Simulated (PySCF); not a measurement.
# BFH4Si: core binding energies at several levels of theory

How much do the core binding energies of BFH4Si (`FB[SiH3]`) depend on the level of theory, and what does each level cost?

Computed with PySCF 2.14.0, with density-fitted response routines of our own, on a single molecule in the gas phase. Atoms are numbered from 0 throughout.

## 1. The molecule as given

7 atoms, charge 0, multiplicity 1; geometry from: GFN2-xTB. The atoms were then displaced at random by about 0.01 Å, so the start is not that level's minimum.

Bonds of the start (Å): F0–B1 1.31, B1–Si2 1.99, B1–H3 1.20, Si2–H4 1.46, Si2–H5 1.47, Si2–H6 1.45.

## 2. Geometry optimisation at PBE0-D3(BJ)/def2-SVP

The job: settings as JSON, then the geometry in Å.

```
{"job": {"xc": "PBE0", "basis": "def2-SVP", "d3": "d3bj", "grid": 1, "shake": 0.01, "kind": "geom"}, "charge": 0, "multiplicity": 1}
F      1.929320     0.987280    -0.096190
B      1.171650    -0.080240     0.011300
Si    -0.815790     0.024520    -0.020980
H      1.846400    -1.062190     0.121860
H     -1.393060    -0.514380     1.210820
H     -1.342500     1.385810    -0.170150
H     -1.362070    -0.769900    -1.106600
```

Run with:

```
$ OMP_NUM_THREADS=1 python probes_run.py task.json out
```

One launch serves the whole session: the jobs run in the order shown.

Output:

```text
step   0  E = -416.15928145  max force = 0.014615
step   1  E = -416.16292645  max force = 0.001752
step   2  E = -416.16297324  max force = 0.000944
step   3  E = -416.16298379  max force = 0.000580
step   4  E = -416.16299342  max force = 0.000220
optimisation converged
```

Run time: 5.5 s. Hardware: 1 thread of Arm Neoverse V1, shared host; peak memory 0.29 GiB.

The steps of the relaxation:

```csv
step,energy from step 0 (eV),largest force component (eV/Å)
0,0.0000,0.7515
1,-0.0992,0.0901
2,-0.1005,0.0485
3,-0.1007,0.0298
4,-0.1010,0.0113
```

Close pairs (by a distance rule), those that changed most:

| bond | before (Å) | after (Å) | change (Å) |
| --- | --- | --- | --- |
| Si2–H6 | 1.452 | 1.498 | +0.046 |
| B1–Si2 | 1.990 | 2.036 | +0.046 |
| Si2–H4 | 1.463 | 1.498 | +0.035 |
| Si2–H5 | 1.467 | 1.495 | +0.028 |
| B1–H3 | 1.197 | 1.215 | +0.019 |
| F0–B1 | 1.313 | 1.320 | +0.007 |

The end geometry stands in the next job.

```csv
at the end point,value
point group (found at 0.08 Å tolerance),Cs
"rotational constants (GHz, main isotopes)","35.358, 4.359, 4.064"
dipole moment (D),0.43
```

## 3. X-ray photoelectron lines: SCAN, X2C

The job: settings as JSON, then the geometry in Å.

```
{"job": {"kind": "xps"}, "charge": 0, "multiplicity": 1}
F      2.009467     1.075633    -0.152758
B      1.285242    -0.018165    -0.004434
Si    -0.748811     0.075100     0.001228
H      1.899430    -1.059487     0.119925
H     -1.268194    -0.507607     1.279704
H     -1.276121     1.466460    -0.146421
H     -1.276928    -0.765407    -1.120545
```

Level: delta-SCF UKS SCAN, pcX-2 on the ionised atom, pcseg-1 elsewhere, spin-free X2C.

Output:

```text
ground state, core basis on atom 0 (F), 97 functions
  cycle   1  E = -417.19936797  |g| = 5.22e-01
  cycle   2  E = -417.06033649  |g| = 1.10e+00
  cycle   3  E = -417.23745463  |g| = 5.07e-02
  cycle   4  E = -417.23804348  |g| = 1.40e-02
  cycle   5  E = -417.23808875  |g| = 3.45e-03
  cycle   6  E = -417.23809272  |g| = 8.39e-04
  cycle   7  E = -417.23809298  |g| = 1.18e-04
  E(ground) = -417.26640968 Eh
hole in F 1s of atom 0
  cycle   1  E = -390.85814950  |g| = 2.58e+00
  cycle   2  E = -390.63792921  |g| = 2.15e+00
  cycle   3  E = -391.66587299  |g| = 3.56e-01
  cycle   4  E = -391.68023372  |g| = 2.65e-01
  cycle   5  E = -391.74396295  |g| = 4.83e-02
  cycle   6  E = -391.74599888  |g| = 9.39e-03
  cycle   7  E = -391.74606136  |g| = 2.65e-03
  cycle   8  E = -391.74606648  |g| = 3.37e-04
  E(ion) = -391.78093919 Eh   <S^2> = 0.7562   hole on atom = 1.000   binding energy = 693.495 eV
ground state, core basis on atom 1 (B), 97 functions
  cycle   1  E = -417.18747144  |g| = 1.20e-01
  cycle   2  E = -417.18259022  |g| = 2.06e-01
  cycle   3  E = -417.18940152  |g| = 1.10e-02
  cycle   4  E = -417.18941980  |g| = 3.97e-03
  cycle   5  E = -417.18942365  |g| = 4.15e-04
  E(ground) = -417.21650731 Eh
hole in B 1s of atom 1
  cycle   1  E = -409.51025884  |g| = 1.15e+00
  cycle   2  E = -407.56871146  |g| = 1.88e+00
  cycle   3  E = -409.75517335  |g| = 4.25e-01
  cycle   4  E = -409.87840510  |g| = 2.30e-01
  cycle   5  E = -409.89399103  |g| = 1.86e-01
  cycle   6  E = -409.90654885  |g| = 2.53e-02
  cycle   7  E = -409.90695013  |g| = 9.57e-03
  cycle   8  E = -409.90705094  |g| = 2.00e-03
  cycle   9  E = -409.90705425  |g| = 1.09e-03
  cycle  10  E = -409.90705677  |g| = 6.32e-04
  cycle  11  E = -409.90705768  |g| = 1.81e-04
  E(ion) = -409.93557875 Eh   <S^2> = 0.7913   hole on atom = 1.000   binding energy = 198.124 eV
ground state, core basis on atom 2 (Si), 108 functions
  cycle   1  E = -417.28494365  |g| = 2.86e-01
  cycle   2  E = -417.28498847  |g| = 3.58e-02
  cycle   3  E = -417.28492120  |g| = 3.47e-02
  cycle   4  E = -417.28507338  |g| = 1.30e-02
  cycle   5  E = -417.28510153  |g| = 1.20e-03
  cycle   6  E = -417.28510071  |g| = 1.05e-04
  E(ground) = -417.26901013 Eh
hole in Si 1s of atom 2
  cycle   1  E = -348.36840686  |g| = 4.35e+00
  cycle   2  E = -348.71762877  |g| = 2.01e+00
  cycle   3  E = -349.24552123  |g| = 5.98e-01
  cycle   4  E = -349.36718717  |g| = 3.89e-01
  cycle   5  E = -349.41425041  |g| = 1.23e-01
  cycle   6  E = -349.42043396  |g| = 1.57e-02
  cycle   7  E = -349.42054886  |g| = 3.41e-03
  cycle   8  E = -349.42055508  |g| = 1.43e-03
  cycle   9  E = -349.42055611  |g| = 4.61e-04
  E(ion) = -349.41290714 Eh   <S^2> = 0.7526   hole on atom = 1.000   binding energy = 1846.459 eV
hole in Si 2p of atom 2
  cycle   1  E = -413.02554958  |g| = 1.23e+00
  cycle   2  E = -413.03218940  |g| = 9.71e-01
  cycle   3  E = -413.31869777  |g| = 2.38e-01
  cycle   4  E = -413.33398008  |g| = 1.55e-01
  cycle   5  E = -413.34138098  |g| = 2.90e-02
  cycle   6  E = -413.34184036  |g| = 4.52e-03
  cycle   7  E = -413.34185628  |g| = 1.74e-03
  cycle   8  E = -413.34185899  |g| = 8.59e-04
  cycle   9  E = -413.34185978  |g| = 2.74e-04
  E(ion) = -413.33819945 Eh   <S^2> = 0.7534   hole on atom = 1.002   binding energy = 106.963 eV
  2p3/2 = 106.770 eV   2p1/2 = 107.393 eV
```

It took 8.4 s on 1 thread of Arm Neoverse V1, shared host; peak memory 0.35 GiB.

The holes in one table. −ε is the ground-state orbital energy:

```csv
hole,stands for,environment,ΔSCF (eV; 2p as the shell's mean),−ε (eV),⟨S²⟩
F1s on F0,F0,fluorine bonded to B,693.49,667.4,0.756
B1s on B1,B1,"boron bonded to F, Si, H",198.12,182.0,0.791
Si1s on Si2,Si2,"silicon bonded to B, 3 H",1846.46,1793.1,0.753
Si2p on Si2,Si2,"silicon bonded to B, 3 H",106.98,96.0,0.753
```

With the spin-orbit splitting: Si2 2p3/2 106.77, 2p1/2 107.39 eV. The table gives each 2p level as the mean over the whole 2p shell (two parts 2p3/2, one part 2p1/2), which differs a little from the single hole in the log.

## 4. Core holes by ΔSCF: B3LYP, X2C

The job, as its differences from that of step 3:

```diff
@@ -1,2 +1,2 @@
-{"job": {"kind": "xps"}, "charge": 0, "multiplicity": 1}
+{"job": {"kind": "xps", "xc": "B3LYP"}, "charge": 0, "multiplicity": 1}
 F      2.009467     1.075633    -0.152758
```

Method: delta-SCF UKS B3LYP, pcX-2 on the ionised atom, pcseg-1 elsewhere, spin-free X2C.

Output:

```text
ground state, core basis on atom 0 (F), 97 functions
  cycle   1  E = -417.27882548  |g| = 4.87e-01
  cycle   2  E = -417.19564984  |g| = 9.04e-01
  cycle   3  E = -417.31516196  |g| = 2.27e-02
  cycle   4  E = -417.31528438  |g| = 6.82e-03
  cycle   5  E = -417.31529405  |g| = 1.56e-03
  cycle   6  E = -417.31529547  |g| = 2.41e-04
  E(ground) = -417.31550212 Eh
hole in F 1s of atom 0
  cycle   1  E = -390.94560726  |g| = 2.60e+00
  cycle   2  E = -390.97552821  |g| = 2.07e+00
  cycle   3  E = -391.82123121  |g| = 2.45e-01
  cycle   4  E = -391.83679820  |g| = 6.97e-02
  cycle   5  E = -391.84081021  |g| = 1.45e-02
  cycle   6  E = -391.84095678  |g| = 2.38e-03
  cycle   7  E = -391.84096044  |g| = 4.39e-04
  E(ion) = -391.84102681 Eh   <S^2> = 0.7544   hole on atom = 1.000   binding energy = 693.196 eV
ground state, core basis on atom 1 (B), 97 functions
  cycle   1  E = -417.26188937  |g| = 7.36e-02
  cycle   2  E = -417.26073428  |g| = 1.08e-01
  cycle   3  E = -417.26257712  |g| = 7.14e-03
  cycle   4  E = -417.26258469  |g| = 1.37e-03
  cycle   5  E = -417.26258711  |g| = 1.45e-04
  E(ground) = -417.26240086 Eh
hole in B 1s of atom 1
  cycle   1  E = -409.57010691  |g| = 1.15e+00
  cycle   2  E = -407.85271691  |g| = 1.79e+00
  cycle   3  E = -409.83326921  |g| = 4.17e-01
  cycle   4  E = -409.96484771  |g| = 1.22e-01
  cycle   5  E = -409.96437636  |g| = 1.35e-01
  cycle   6  E = -409.97051412  |g| = 8.85e-03
  cycle   7  E = -409.97056219  |g| = 1.94e-03
  cycle   8  E = -409.97056704  |g| = 8.75e-04
  cycle   9  E = -409.97056894  |g| = 3.13e-04
  E(ion) = -409.97037861 Eh   <S^2> = 0.7633   hole on atom = 1.000   binding energy = 198.426 eV
ground state, core basis on atom 2 (Si), 108 functions
  cycle   1  E = -417.32853429  |g| = 1.63e-01
  cycle   2  E = -417.32857910  |g| = 3.64e-02
  cycle   3  E = -417.32854703  |g| = 3.30e-02
  cycle   4  E = -417.32870298  |g| = 9.65e-03
  cycle   5  E = -417.32871680  |g| = 4.57e-04
  E(ground) = -417.32889797 Eh
hole in Si 1s of atom 2
  cycle   1  E = -348.44845263  |g| = 4.39e+00
  cycle   2  E = -348.90818477  |g| = 1.94e+00
  cycle   3  E = -349.41621930  |g| = 4.84e-01
  cycle   4  E = -349.49656265  |g| = 2.58e-01
  cycle   5  E = -349.51893164  |g| = 8.52e-02
  cycle   6  E = -349.52177426  |g| = 3.93e-03
  cycle   7  E = -349.52178394  |g| = 9.38e-04
  cycle   8  E = -349.52178522  |g| = 2.68e-04
  E(ion) = -349.52191735 Eh   <S^2> = 0.7519   hole on atom = 1.000   binding energy = 1845.122 eV
hole in Si 2p of atom 2
  cycle   1  E = -413.07573823  |g| = 1.22e+00
  cycle   2  E = -413.15282214  |g| = 9.11e-01
  cycle   3  E = -413.38871742  |g| = 1.51e-01
  cycle   4  E = -413.39414790  |g| = 1.12e-01
  cycle   5  E = -413.39804094  |g| = 1.90e-02
  cycle   6  E = -413.39823112  |g| = 1.12e-03
  cycle   7  E = -413.39823223  |g| = 5.39e-04
  cycle   8  E = -413.39823262  |g| = 1.75e-04
  E(ion) = -413.39841384 Eh   <S^2> = 0.7525   hole on atom = 1.002   binding energy = 106.954 eV
  2p3/2 = 106.761 eV   2p1/2 = 107.380 eV
```

Run time: 8.1 s. Hardware: 1 thread of Arm Neoverse V1, shared host; peak memory 0.39 GiB.

Binding energies by hole, beside the orbital energy of the ground state; the difference holds orbital relaxation and, for a density functional, its self-interaction error:

| hole | stands for | environment | ΔSCF (eV; 2p as the shell's mean) | −ε (eV) | ⟨S²⟩ |
| --- | --- | --- | --- | --- | --- |
| F1s on F0 | F0 | fluorine bonded to B | 693.20 | 672.9 | 0.754 |
| B1s on B1 | B1 | boron bonded to F, Si, H | 198.43 | 185.6 | 0.763 |
| Si1s on Si2 | Si2 | silicon bonded to B, 3 H | 1845.12 | 1802.7 | 0.752 |
| Si2p on Si2 | Si2 | silicon bonded to B, 3 H | 106.97 | 98.6 | 0.752 |

With the spin-orbit splitting: Si2 2p3/2 106.76, 2p1/2 107.38 eV. The table gives each 2p level as the mean over the whole 2p shell (two parts 2p3/2, one part 2p1/2), which differs a little from the single hole in the log.

## 5. Core holes by ΔSCF: PBE0, X2C

The job, as its differences from that of step 4:

```diff
@@ -1,2 +1,2 @@
-{"job": {"kind": "xps", "xc": "B3LYP"}, "charge": 0, "multiplicity": 1}
+{"job": {"kind": "xps", "xc": "PBE0"}, "charge": 0, "multiplicity": 1}
 F      2.009467     1.075633    -0.152758
```

With the program's defaults for keys left out, this is: delta-SCF UKS PBE0, pcX-2 on the ionised atom, pcseg-1 elsewhere, spin-free X2C.

Output:

```text
ground state, core basis on atom 0 (F), 97 functions
  cycle   1  E = -416.98960616  |g| = 4.48e-01
  cycle   2  E = -416.93519902  |g| = 7.66e-01
  cycle   3  E = -417.02139803  |g| = 1.57e-02
  cycle   4  E = -417.02145262  |g| = 5.87e-03
  cycle   5  E = -417.02146077  |g| = 1.24e-03
  cycle   6  E = -417.02146095  |g| = 2.08e-04
  E(ground) = -417.02168681 Eh
hole in F 1s of atom 0
  cycle   1  E = -390.67089259  |g| = 2.60e+00
  cycle   2  E = -390.80972538  |g| = 1.96e+00
  cycle   3  E = -391.55611674  |g| = 2.17e-01
  cycle   4  E = -391.56789289  |g| = 4.52e-02
  cycle   5  E = -391.56948504  |g| = 1.09e-02
  cycle   6  E = -391.56956530  |g| = 1.75e-03
  cycle   7  E = -391.56956726  |g| = 4.15e-04
  E(ion) = -391.56963588 Eh   <S^2> = 0.7549   hole on atom = 1.000   binding energy = 692.586 eV
ground state, core basis on atom 1 (B), 97 functions
  cycle   1  E = -416.96725081  |g| = 8.96e-02
  cycle   2  E = -416.96600482  |g| = 1.18e-01
  cycle   3  E = -416.96818489  |g| = 9.88e-03
  cycle   4  E = -416.96820066  |g| = 8.15e-04
  cycle   5  E = -416.96820207  |g| = 1.05e-04
  E(ground) = -416.96802125 Eh
hole in B 1s of atom 1
  cycle   1  E = -409.29905103  |g| = 1.15e+00
  cycle   2  E = -407.75518221  |g| = 1.69e+00
  cycle   3  E = -409.56285809  |g| = 4.15e-01
  cycle   4  E = -409.69404915  |g| = 1.07e-01
  cycle   5  E = -409.69382062  |g| = 1.17e-01
  cycle   6  E = -409.69847752  |g| = 8.61e-03
  cycle   7  E = -409.69852798  |g| = 2.25e-03
  cycle   8  E = -409.69853691  |g| = 1.20e-03
  cycle   9  E = -409.69854102  |g| = 4.29e-04
  E(ion) = -409.69833571 Eh   <S^2> = 0.7712   hole on atom = 1.000   binding energy = 197.818 eV
ground state, core basis on atom 2 (Si), 108 functions
  cycle   1  E = -417.03355023  |g| = 2.07e-01
  cycle   2  E = -417.03357350  |g| = 2.62e-02
  cycle   3  E = -417.03352435  |g| = 2.88e-02
  cycle   4  E = -417.03364884  |g| = 5.69e-03
  cycle   5  E = -417.03365230  |g| = 2.51e-04
  E(ground) = -417.03380352 Eh
hole in Si 1s of atom 2
  cycle   1  E = -348.18516538  |g| = 4.38e+00
  cycle   2  E = -348.74160331  |g| = 1.81e+00
  cycle   3  E = -349.18258076  |g| = 4.15e-01
  cycle   4  E = -349.24134086  |g| = 2.12e-01
  cycle   5  E = -349.25661698  |g| = 6.56e-02
  cycle   6  E = -349.25829276  |g| = 2.99e-03
  cycle   7  E = -349.25829857  |g| = 7.24e-04
  cycle   8  E = -349.25829859  |g| = 2.64e-04
  E(ion) = -349.25841320 Eh   <S^2> = 0.7519   hole on atom = 1.000   binding energy = 1844.262 eV
hole in Si 2p of atom 2
  cycle   1  E = -412.79407986  |g| = 1.22e+00
  cycle   2  E = -412.91237639  |g| = 8.37e-01
  cycle   3  E = -413.10858600  |g| = 1.31e-01
  cycle   4  E = -413.11271975  |g| = 9.53e-02
  cycle   5  E = -413.11557428  |g| = 1.54e-02
  cycle   6  E = -413.11569943  |g| = 1.06e-03
  cycle   7  E = -413.11570081  |g| = 5.33e-04
  cycle   8  E = -413.11570046  |g| = 2.03e-04
  E(ion) = -413.11586151 Eh   <S^2> = 0.7530   hole on atom = 1.002   binding energy = 106.613 eV
  2p3/2 = 106.420 eV   2p1/2 = 107.036 eV
```

It took 7.7 s on 1 thread of Arm Neoverse V1, shared host; peak memory 0.39 GiB.

The holes in one table. −ε is the ground-state orbital energy:

| hole | stands for | environment | ΔSCF (eV; 2p as the shell's mean) | −ε (eV) | ⟨S²⟩ |
| --- | --- | --- | --- | --- | --- |
| F1s on F0 | F0 | fluorine bonded to B | 692.59 | 675.2 | 0.755 |
| B1s on B1 | B1 | boron bonded to F, Si, H | 197.82 | 186.6 | 0.771 |
| Si1s on Si2 | Si2 | silicon bonded to B, 3 H | 1844.26 | 1806.4 | 0.752 |
| Si2p on Si2 | Si2 | silicon bonded to B, 3 H | 106.63 | 99.4 | 0.753 |

With the spin-orbit splitting: Si2 2p3/2 106.42, 2p1/2 107.04 eV. The table gives each 2p level as the mean over the whole 2p shell (two parts 2p3/2, one part 2p1/2), which differs a little from the single hole in the log.

## 6. Core-electron binding energies: PBE, X2C

The job, as its differences from that of step 5:

```diff
@@ -1,2 +1,2 @@
-{"job": {"kind": "xps", "xc": "PBE0"}, "charge": 0, "multiplicity": 1}
+{"job": {"kind": "xps", "xc": "PBE"}, "charge": 0, "multiplicity": 1}
 F      2.009467     1.075633    -0.152758
```

Level: delta-SCF UKS PBE, pcX-2 on the ionised atom, pcseg-1 elsewhere, spin-free X2C.

Output:

```text
ground state, core basis on atom 0 (F), 97 functions
  cycle   1  E = -416.95257411  |g| = 4.63e-01
  cycle   2  E = -416.80246995  |g| = 1.10e+00
  cycle   3  E = -416.98546282  |g| = 5.89e-02
  cycle   4  E = -416.98646626  |g| = 1.70e-02
  cycle   5  E = -416.98654702  |g| = 4.74e-03
  cycle   6  E = -416.98655268  |g| = 9.10e-04
  cycle   7  E = -416.98655375  |g| = 2.42e-04
  E(ground) = -416.98683901 Eh
hole in F 1s of atom 0
  cycle   1  E = -390.63821143  |g| = 2.61e+00
  cycle   2  E = -389.84514523  |g| = 2.48e+00
  cycle   3  E = -391.33220263  |g| = 5.21e-01
  cycle   4  E = -391.20576836  |g| = 6.21e-01
  cycle   5  E = -391.53830136  |g| = 6.67e-02
  cycle   6  E = -391.54211030  |g| = 2.76e-02
  cycle   7  E = -391.54280670  |g| = 5.37e-03
  cycle   8  E = -391.54283127  |g| = 6.83e-04
  cycle   9  E = -391.54283092  |g| = 1.65e-04
  E(ion) = -391.54290076 Eh   <S^2> = 0.7540   hole on atom = 1.000   binding energy = 692.365 eV
ground state, core basis on atom 1 (B), 97 functions
  cycle   1  E = -416.93291054  |g| = 9.72e-02
  cycle   2  E = -416.92940090  |g| = 1.65e-01
  cycle   3  E = -416.93386008  |g| = 2.04e-02
  cycle   4  E = -416.93392833  |g| = 3.30e-03
  cycle   5  E = -416.93393308  |g| = 4.74e-04
  E(ground) = -416.93370158 Eh
hole in B 1s of atom 1
  cycle   1  E = -409.27812084  |g| = 1.16e+00
  cycle   2  E = -406.99471526  |g| = 2.06e+00
  cycle   3  E = -409.52772209  |g| = 4.36e-01
  cycle   4  E = -409.56852290  |g| = 4.18e-01
  cycle   5  E = -409.67150409  |g| = 1.81e-01
  cycle   6  E = -409.68324713  |g| = 5.76e-02
  cycle   7  E = -409.68497301  |g| = 1.60e-02
  cycle   8  E = -409.68528197  |g| = 1.89e-03
  cycle   9  E = -409.68528588  |g| = 6.37e-04
  cycle  10  E = -409.68528595  |g| = 1.25e-04
  E(ion) = -409.68503081 Eh   <S^2> = 0.7850   hole on atom = 1.000   binding energy = 197.246 eV
ground state, core basis on atom 2 (Si), 108 functions
  cycle   1  E = -417.00023788  |g| = 2.66e-01
  cycle   2  E = -417.00012178  |g| = 4.86e-02
  cycle   3  E = -416.99944777  |g| = 7.62e-02
  cycle   4  E = -417.00039835  |g| = 1.48e-02
  cycle   5  E = -417.00042824  |g| = 1.22e-03
  cycle   6  E = -417.00043017  |g| = 1.17e-04
  E(ground) = -417.00060303 Eh
hole in Si 1s of atom 2
  cycle   1  E = -348.18467592  |g| = 4.41e+00
  cycle   2  E = -348.32560220  |g| = 2.23e+00
  cycle   3  E = -348.96981568  |g| = 7.68e-01
  cycle   4  E = -349.15533138  |g| = 5.48e-01
  cycle   5  E = -349.24954955  |g| = 1.93e-01
  cycle   6  E = -349.26638277  |g| = 1.34e-02
  cycle   7  E = -349.26648610  |g| = 4.34e-03
  cycle   8  E = -349.26649734  |g| = 1.39e-03
  cycle   9  E = -349.26649861  |g| = 1.81e-04
  E(ion) = -349.26661874 Eh   <S^2> = 0.7515   hole on atom = 1.000   binding energy = 1843.136 eV
hole in Si 2p of atom 2
  cycle   1  E = -412.76978394  |g| = 1.22e+00
  cycle   2  E = -412.67038410  |g| = 1.12e+00
  cycle   3  E = -413.05625102  |g| = 2.97e-01
  cycle   4  E = -413.08181015  |g| = 1.91e-01
  cycle   5  E = -413.09308824  |g| = 4.20e-02
  cycle   6  E = -413.09411168  |g| = 3.93e-03
  cycle   7  E = -413.09411974  |g| = 1.26e-03
  cycle   8  E = -413.09412013  |g| = 2.71e-04
  E(ion) = -413.09429984 Eh   <S^2> = 0.7519   hole on atom = 1.002   binding energy = 106.296 eV
  2p3/2 = 106.104 eV   2p1/2 = 106.727 eV
```

Wall time 5.5 s (1 thread of Arm Neoverse V1, shared host); peak memory 0.39 GiB.

The holes in one table. −ε is the ground-state orbital energy:

```
       hole  stands for               environment  ΔSCF (eV; 2p as the shell's mean)  −ε (eV)   ⟨S²⟩
  F1s on F0          F0      fluorine bonded to B                             692.36    661.3  0.754
  B1s on B1          B1  boron bonded to F, Si, H                             197.25    179.0  0.785
Si1s on Si2         Si2  silicon bonded to B, 3 H                            1843.14   1783.3  0.751
Si2p on Si2         Si2  silicon bonded to B, 3 H                             106.31     93.9  0.752
```

With the spin-orbit splitting: Si2 2p3/2 106.10, 2p1/2 106.73 eV. The table gives each 2p level as the mean over the whole 2p shell (two parts 2p3/2, one part 2p1/2), which differs a little from the single hole in the log.

(Continued in part 2 of 2.)
